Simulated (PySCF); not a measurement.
Species: C3H5FO2.
Cartesian coordinates in Å at the GFN2-xTB level; atoms count from 1:
```
atom  x, y, z in Å
C1     1.8351    0.0220    0.2923
C2     0.4583   -0.1970   -0.2582
O3     0.1810   -0.6973   -1.3127
O4    -0.4796    0.2498    0.6018
C5    -1.8132    0.0960    0.1941
F6    -2.5877    0.5950    1.1778
H7     1.9844    1.0822    0.4805
H8     2.5726   -0.3410   -0.4160
H9     1.9324   -0.5040    1.2386
H10   -2.0650   -0.9656    0.0577
H11   -2.0128    0.6625   -0.7270
```

The closed-shell SCF was solved with PySCF and density fitting under several settings on one GFN2-xTB geometry (grid level 2 and gas phase unless stated).

| settings | basis functions | SCF cycles | E (Eh) | HOMO (eV) | LUMO (eV) | dipole (D) |
| --- | --- | --- | --- | --- | --- | --- |
| PBE0/pcSseg-1 | 127 | 14 | -367.2004 | -8.38 | 0.02 | 1.26 |
| PBE0/def2-SVPD | 169 | 14 | -366.9858 | -8.50 | -0.16 | 1.37 |
| BP86/6-311G**, energy threshold 1e-11 Eh | 138 | 14 | -367.7264 | -6.60 | -1.09 | 1.17 |
| OLYP/def2-SVPD, level shift 0.1 Eh, fitting basis def2-universal-jkfit | 169 | 11 | -367.2713 | -6.66 | -1.14 | 1.29 |

Estimate the row for these settings: KT2/cc-pVDZ, start guess sap, energy threshold 1e-06 Eh.

| settings | basis functions | SCF cycles | E (Eh) | HOMO (eV) | LUMO (eV) | dipole (D) |
| --- | --- | --- | --- | --- | --- | --- |
| KT2/cc-pVDZ, start guess sap, energy threshold 1e-06 Eh | 109 | 11 | -373.1102 | -6.45 | -0.74 | 1.18 |

Over all rows, what range does the HOMO–LUMO gap span?

From 5.51 eV (BP86/6-311G**, energy threshold 1e-11 Eh) to 8.40 eV (PBE0/pcSseg-1). The functional of the narrowest has no exact exchange, that of the widest 25 % exact exchange.

Compare two rows with the functional PBE0: PBE0/pcSseg-1 and PBE0/def2-SVPD. Which energy is lower, and by how much?

PBE0/pcSseg-1 (127 functions) lies 0.2146 Eh or 135 kcal/mol below PBE0/def2-SVPD (169 functions). The smaller set gives the lower energy; the two sets aren't nested, so the variational bound doesn't order them by size.

Cycle counts include a coarse-grid stage where the run had one. All basis functions are spherical, in the Pople sets too. KT2 was designed for NMR shieldings or shifts; total energies of different functionals aren't comparable.

One conformer stands for the species.

Wall times with 11 atoms in the input: PBE0/pcSseg-1 NMR shielding, 7.6 s; KT2/cc-pVDZ indirect spin-spin coupling, 8.2 s; TDDFT PBE0/def2-SVPD, 13 s; BP86/6-311G** NMR shielding, 13 s; TDDFT OLYP/def2-SVPD, 18 s. They ran on one thread of Arm Neoverse V2. This isn't a like-for-like benchmark. The hosts were shared, so the times are rough.
